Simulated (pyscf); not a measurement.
## Multi-bond step: silanol (HO–SiH₃) + HO–Zn–Cl → HO–SiH₂–O–Zn–Cl + hydrogen (H₂)

Gas phase, singlet surface, charge 0. Bonds broken: O1–H4, Zn2–O5, Si6–H8. Bonds formed: O1–Zn2, H4–H8, O5–Si6. Structures and frequencies: ωB97X-D3(BJ)/def2-SVP in PySCF.

Transition state (Å):

```xyz
10

O     -1.9139     0.0142    -0.1355
Zn    -1.1643    -1.7204     0.1509
Cl    -1.4195    -3.7910     0.5016
H     -2.3503     1.1233    -0.3188
O      0.4126    -0.5310    -0.0723
Si    -0.5290     1.0058    -0.3219
H      1.3722    -0.5830    -0.0690
H     -1.9573     2.1020    -0.4904
H     -0.0293     1.3870    -1.6652
H      0.0025     1.8076     0.8069
```

One imaginary mode, 1532i cm⁻¹; descent along it reached the two sides named, in the forms told below.

```tsv
bond	change	reactant side (Å)	saddle	product side
O1–H4	breaks	0.963	1.206	2.382
Zn2–O5	breaks	1.875	1.988	2.179
Si6–H8	breaks	1.527	1.808	4.6
O1–Zn2	forms	1.977	1.911	1.859
H4–H8	forms	2.289	1.069	0.763
O5–Si6	forms	1.982	1.820	1.730
```

Electronic energies relative to the separated reactants (kJ/mol):

```
level                   barrier  reaction energy  reverse barrier
----------------------  -------  ---------------  ---------------
ωB97X-D3(BJ)/def2-TZVP     24.0           -130.8            154.8
PBE/def2-TZVP              34.4           -101.2            135.7
r²SCAN/def2-TZVP           18.7           -125.0            143.7
B3LYP-D3(BJ)/def2-TZVP     40.2           -116.0            156.2
PBE0-D3(BJ)/def2-TZVP      23.2           -114.3            137.4
M06-2X/def2-TZVP           13.9           -142.8            156.7
ωB97M-D3(BJ)/def2-TZVP     34.3           -118.3            152.6
HF/def2-TZVP               94.3           -115.4            209.7
```

With ωB97M-D3(BJ)/def2-TZVP energies and thermal terms (ideal gas, 1 atm, RRHO with modes under 100 cm⁻¹ raised to 100, one conformer, R ln 2 for rigid chiral ones), in kJ/mol:

| T (K) | ΔH‡ | ΔG‡ | ΔH | ΔG |
|---|---|---|---|---|
| 298 | 28.1 | 82.3 | -127.8 | -111.7 |
| 600 | 28.8 | 137.1 | -123.1 | -97.4 |
| 900 | 31.4 | 190.8 | -119.6 | -85.3 |
| 1200 | 34.7 | 243.4 | -116.9 | -74.3 |

On the reactant side the descent ends in an adduct with a O–Zn, O–Si contact, 79.5 kJ/mol under the separated species and 103.4 kJ/mol under the saddle at ωB97X-D3(BJ)/def2-TZVP. On the product side the descent ends in HO–SiH₂–O–Zn–Cl with H₂ loosely beside it (not fully relaxed), 3.7 kJ/mol under the separated species and 158.5 kJ/mol under the saddle at ωB97X-D3(BJ)/def2-TZVP. What is counted as formed (O–Zn, O–Si) is already present as a longer contact in the reactant adduct; forming that adduct is a step of its own. What is counted as broken (O–Zn) persists as a longer contact inside HO–SiH₂–O–Zn–Cl, and stays there once H₂ has left. At the saddle there is also a short H–Si contact that neither side keeps. HO–SiH₂–O–Zn–Cl is closed into a four-membered ring by a dative O–Zn contact from its OH group, which also brings Si close to Zn. This is the saddle that the search found; another between the same sides may lie lower. Elements up to Kr have no core potential and no relativistic terms here.
